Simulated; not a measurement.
Input file for the program: R-B3LYP/def2-TZVPP on CH6Si (SMILES C[SiH3]), a point of a torsion scan.

Input:
```yaml
crystal:
  periodic: [false, false, false]
  atoms:
    - {symbol: C, position_ang: [-0.98472997, -0.08364349, 0.00377740]}
    - {symbol: Si, position_ang: [0.90960860, 0.07075332, -0.01269261]}
    - {symbol: H, position_ang: [-1.42633467, 0.52192360, 0.79018815]}
    - {symbol: H, position_ang: [-1.29564676, -1.11011767, 0.17879374]}
    - {symbol: H, position_ang: [-1.42081729, 0.23115243, -0.93963820]}
    - {symbol: H, position_ang: [1.37178052, 0.67360137, 1.23990616]}
    - {symbol: H, position_ang: [1.32720357, 0.92904476, -1.12447623]}
    - {symbol: H, position_ang: [1.52009770, -1.25064198, -0.17451408]}
basis:
  gaussian:
    orbitals: def2-TZVPP
hamiltonian:
  xc: {name: B3LYP}
scf: {lower_state_search: off}
```

Output:

```
WARN dft: RAYON_NUM_THREADS=1 ignored (pool sized by the plan → 1); use --threads N
Functional definition: B3LYP
these checks for a lower state are left out or cut short: stability, starts, cluster_reference, orbital_swaps, neighbouring_geometries, increment
integrals: 0.05 GiB planned
825 factors; their error is unknown
mean field: 0.53 GiB planned
mean field evaluation 1: about -9007.9451 eV, gradient 5.2e1 eV
mean field evaluation 2: about -9004.1603 eV, gradient 6.0e1 eV
mean field evaluation 4: about -9014.0275 eV, gradient 9.4e-1 eV
mean field evaluation 8: about -9014.0322 eV, gradient 1.6e-2 eV
mean field -9014.03224264 eV, -331.2595749867 hartree, gradient 6.8e-6 eV, S^2 0.000000; 0 other end points of the search recorded, 0 dependent functions left out
reference -9014.03248799 eV, -331.2595840030 hartree; 13, 13 occupied and 144, 144 virtual orbitals, 825 factors
Total energy: -9014.03248799 eV, -331.2595840030 hartree
Checks for a lower state left out: stability, starts, cluster_reference, orbital_swaps, neighbouring_geometries, increment
```

Self-consistency was reached.

Cost: around 1.2 core-seconds (rough).
